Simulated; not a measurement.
**AlH5SN+: two torsions**

How does the energy of AlH₅NS, SMILES [NH3+][AlH][SH], charge +1 change over two coordinates at once? A grid of runs gives the map.

The runs use an electronic-structure code; RHF/def2-TZVP.

**1. Starting geometry**

SMILES `[NH3+][AlH][SH]`, 8 atoms, charge 1, spin multiplicity 1.

Atoms are counted from 1 here; the program's logs count them from 0.

Bond lengths: N1–Al2 2.013 Å, N1–H4 1.038 Å, N1–H5 1.038 Å, N1–H6 1.037 Å, Al2–S3 2.151 Å, Al2–H7 1.572 Å, S3–H8 1.367 Å. Angles: Al2–N1–H4 112.5°, Al2–N1–H5 112.7°, Al2–N1–H6 114.1°, H4–N1–H5 104.9°, H4–N1–H6 105.9°, H5–N1–H6 106.1°, N1–Al2–S3 106.5°, N1–Al2–H7 110.9°, S3–Al2–H7 142.6°, Al2–S3–H8 93.6°.

Coordinates:

```
N    -0.64103    1.06181   -0.30329
Al    0.62369   -0.50011   -0.19096
S     0.01074   -1.66301    1.51198
H    -1.20330    1.05645   -1.17554
H    -0.14862    1.97504   -0.30919
H    -1.32428    1.10958    0.47488
H     1.68731   -0.44419   -1.34664
H     0.99550   -2.59559    1.33876
```

This geometry comes from a loose relaxation at PBE in a small basis, which is not shown.

**3. The grid**

- dihedral N1–Al2–S3–H8: 18 values from −180 to 160 °, periodic
- dihedral H4–N1–Al2–S3: 17 values from −207.0 to −27.0 °

Nothing else is relaxed (all other coordinates rigid). Energies count from the relaxed molecule at the same level. Points are written as (first, second).

(The set-up runs are not shown.)

**4. Point (−120°, −195.8°)**

The input, input.yaml:

```yaml
crystal:
  periodic: [false, false, false]
  atoms:
    - { symbol: "N", position_ang: [-0.638036, 1.06172, -0.306478] }
    - { symbol: Al, position_ang: [0.601399, -0.475253, -0.18815] }
    - { symbol: S, position_ang: [2.043824, -0.052823, 1.328884] }
    - { symbol: H, position_ang: [-1.179672, 1.047127, -1.158162] }
    - { symbol: H, position_ang: [-0.149121, 1.944639, -0.310888] }
    - { symbol: H, position_ang: [-1.298737, 1.099137, 0.454361] }
    - { symbol: H, position_ang: [0.21839, -1.575565, -1.203797] }
    - { symbol: H, position_ang: [3.108539, -0.121642, 0.529915] }
total_charge: 1
basis:
  gaussian: { orbitals: def2-TZVP }
hamiltonian:
  xc: hf
output:
  forces: true
```

The run is started by

```console
$ dft run input.yaml --threads 1 --pin off --max-ram 2560MiB --backend cpu --events-out ev --progress --plain --runs-dir out
```

The session goes on with these runs: all other points of the grid.

What does the calculation give? Wanted: lowest point; highest computed point; largest force on an atom.

**Answer**, as computed:

```
                       quantity                                                                          value
                   lowest point                                                   (−180°, −117.0°), 0.0 kJ/mol
         highest computed point                                    (80°, −27.0°), 25.0 kJ/mol above the lowest
largest force on an atom (eV/Å)  0.00 at (−180°, −117.0°) to 0.60 at (100°, −195.8°); 0.00 at the lowest point
        time for the whole task                                                11 min on 1 thread, shared host
```

What this shows: The lowest computed point is at (−180°, −117.0°), which is the relaxed molecule at the same level itself. The highest computed point, (80°, −27.0°), lies 25.0 kJ/mol above the lowest.

Hardware used for the timed run behind this: one thread of Arm Neoverse V1. The machine was shared, and the program was a development build.
